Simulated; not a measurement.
A nudged elastic band was laid between two geometries of FH3Si (5 atoms, charge 0, multiplicity 1).

Computed with RKS r2SCAN-D4/def2-SVP.

| Quantity | Value |
| --- | --- |
| movable images | 7 |
| climbing image | yes |
| spring | 5.0 eV/Å² |
| optimiser | quadratic models (default) |
| start path | through a guess of the saddle point |
| force threshold | 0.03 eV/Å |
| iteration limit | 60 |
| end points | relaxed |

Image 0:

```xyz
5
Properties=species:S:1:pos:R:3
Si 0.248 -0.012 0.176
H 0.237 0.007 1.664
H 1.647 0.007 -0.331
F -0.517 1.316 -0.366
H -0.469 -1.213 -0.332
```

Image 8:

```xyz
5
Properties=species:S:1:pos:R:3
Si 0.166 -0.021 -0.775
H 0.851 -0.248 1.166
H 1.424 0.080 0.719
F -0.680 1.333 -0.384
H -0.614 -1.038 0.085
```

Question: What changes between the two ends?

Answer: Bonds broken: Si1–H2, Si1–H3. Bonds formed: H2–H3. FH3Si becomes FHSi + H2.

Question: Give the energies along the band, and the barrier.

Answer: It converged. The highest image is number 6 of 0 to 8, 2.78 eV above the first end and 0.48 eV above the last; the last end lies 2.30 eV above the first. A vibrational analysis at the climbing image gives one clearly imaginary mode, 1104i cm⁻¹: a first-order saddle point. The orbitals stay closed-shell, which can raise the energy where a bond breaks towards radicals; this wasn't checked here.

```tsv
image	path coordinate (Å)	energy (eV)	Si1–H2 (Å)	Si1–H3 (Å)	H2–H3 (Å)
0	0.00	0.00	1.49	1.49	2.44
1	0.22	0.10	1.47	1.49	2.27
2	0.44	0.46	1.45	1.48	2.07
3	0.66	1.08	1.46	1.47	1.86
4	0.88	1.87	1.51	1.46	1.66
5	1.11	2.54	1.59	1.47	1.46
6	1.33	2.78	1.69	1.52	1.25
7	1.63	2.47	1.82	1.66	0.93
8	1.92	2.30	2.07	1.96	0.80
```

Question: What is the geometry of the highest image?

Answer: 
```xyz
5
Properties=species:S:1:pos:R:3
Si 0.256 0.014 -0.452
H 0.581 -0.237 1.187
H 1.500 0.104 0.413
F -0.643 1.376 -0.357
H -0.549 -1.151 0.019
```

Question: What are the harmonic wavenumbers there?

Answer: 1104i, 551, 620, 748, 867, 1067, 1548, 2171, 2233 cm⁻¹.

The run took 99 s on 1 thread of Arm Neoverse V1, with other jobs on the host, peak memory 0.1 GiB.
